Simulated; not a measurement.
Job for the program: R-revPBE/def2-TZVPPD on HF (SMILES F). Files ending in .json are basis or fitting sets from the Basis Set Exchange.

Input:
```yaml
crystal:
  periodic: [false, false, false]
  atoms:
    - {symbol: F, position_ang: [-0.00194010, -0.04565024, 0.24123662]}
    - {symbol: H, position_ang: [-0.53058077, -0.70195368, -0.14684528]}
basis:
  gaussian:
    orbitals: def2-TZVPPD.json
hamiltonian:
  xc: {name: revPBE}
scf: {lower_state_search: off}
```

It printed:

```
WARN dft: RAYON_NUM_THREADS=2 ignored (pool sized by the plan → 2); use --threads N
Functional definition: revPBE
these checks for a lower state are left out or cut short: stability, starts, cluster_reference, orbital_swaps, neighbouring_geometries, increment
integrals: 0.00 GiB planned
256 factors; their error is unknown
mean field: 0.09 GiB planned
mean field evaluation 1: about -2732.0416 eV, gradient 3.5e1 eV
mean field evaluation 2: about -2725.9948 eV, gradient 7.4e1 eV
mean field evaluation 4: about -2733.6823 eV, gradient 4.8e-1 eV
mean field evaluation 8: about -2733.6813 eV, gradient 1.2e-3 eV
mean field -2733.68131401 eV, -100.4609353341 hartree, gradient 5.1e-6 eV, S^2 0.000000; 0 other end points of the search recorded, 0 dependent functions left out
reference -2733.68136090 eV, -100.4609370574 hartree; 5, 5 occupied and 52, 52 virtual orbitals, 256 factors
Total energy: -2733.68136090 eV, -100.4609370574 hartree
Checks for a lower state left out: stability, starts, cluster_reference, orbital_swaps, neighbouring_geometries, increment
```

The calculation finished and met its thresholds.

Cost: very roughly 0.11 core-seconds.
